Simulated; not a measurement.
Breaking the N1–H2 bond in NH3 (SMILES N) (multiplicity 1 held, fragments rigid). Energies count from the point at 1.014 Å.
Geometry at that point (charge 0, multiplicity 1):
```xyz
4

N      0.00036    -0.00091     0.11165
H     -0.58557    -0.73738    -0.26462
H     -0.34891     0.87822    -0.25226
H      0.93195    -0.13449    -0.26464
```

Restricted levels (R-, RO-) in cc, def2 and unpolarised 6-31G sets keep to the state of the molecule at rest. U- levels take the lowest unrestricted solution at each point, which mixes spins at long bonds. Full CI gives the lowest state of the spin. Levels need not reach the same state.

Cores are frozen in the correlated methods.

Codes used: the program. Values without a source in brackets are computed.

The comparison value is 418.1 kJ/mol (FCI/6-31G). Full CI is exact for the correlated electrons in its own basis alone.

Q: Order these levels by the size of their error in the energy at R = 3.243 Å, against full CI in the same basis, smallest first: R-MP2/6-31G, U-CCSD/6-31G, U-HF/6-31G, U-SCS-MP2/6-31G, R-HF/6-31G. Give each level's value less the comparison value.

A: U-CCSD/6-31G (-0.5 kJ/mol), U-SCS-MP2/6-31G (4.8 kJ/mol), U-HF/6-31G (-76.4 kJ/mol), R-MP2/6-31G (133.4 kJ/mol), R-HF/6-31G (452.1 kJ/mol)

Doubts at one or more of the structures used: a restricted determinant that unrestricted orbitals would lower (R-MP2/6-31G, R-HF/6-31G); a spin-contaminated determinant (U-CCSD/6-31G, U-HF/6-31G, U-SCS-MP2/6-31G).
